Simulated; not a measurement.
Species: CH2N, net charge 0, doublet state. It need not be the lowest isomer of its formula. 
Structure (B3LYP-D3(BJ)/def2-TZVP minimum search):
```
C
N 1 1.2376
H 1 1.0983 2 121.58
H 1 1.0983 3 116.84 2 -180.00
```
Charge 0, spin multiplicity 2.

Total electronic energies in hartree. Valence correlation only, unless marked. UHF or UKS for open shells. Spin-orbit coupling is left out. No relativistic terms. Basis-set limits of correlation are two-point, X^-3; Hartree-Fock from the larger set. [CCSD(T)-MP2]/basis is that difference in the basis named.

The UHF reference is spin-contaminated (<S^2> 0.18 over the pure value in the largest basis). 

```tsv
level	program	energy (Eh)
HF/STO-3G	unnamed code	-92.24496
HF/cc-pVQZ	unnamed code	-93.47240
PBE0/def2-TZVP	unnamed code	-93.90333
MP2/aug-cc-pVDZ	unnamed code	-93.70453
RI-MP2/cc-pVTZ	unnamed code	-93.77528
RI-MP2/cc-pVQZ	unnamed code	-93.80371
SCS-MP2/cc-pVQZ	unnamed code	-93.80419
SCS-MP2/def2-QZVPP	unnamed code	-93.80444
CCSD/def2-SVPD	unnamed code	-93.65776
CCSD(T)/def2-QZVPP	unnamed code	-93.84946
CCSD(T)/def2-QZVPPD	unnamed code	-93.84985
RI-MP2/CBS(aug-cc-pVTZ,aug-cc-pVQZ)+[CCSD(T)-MP2]/aug-cc-pVDZ	unnamed code	-93.8675
RI-MP2/CBS(def2-TZVPPD,def2-QZVPPD)+[CCSD(T)-MP2]/def2-SVPD	unnamed code	-93.8670
RI-MP2/CBS(cc-pVTZ,cc-pVQZ)+[CCSD(T)-MP2]/cc-pVTZ	unnamed code	-93.8670
CCSD(T)/CBS(def2-TZVPPD,def2-QZVPPD)	unnamed code	-93.8637
```

Totals of different functionals don't rank their quality; only differences between species are comparable.
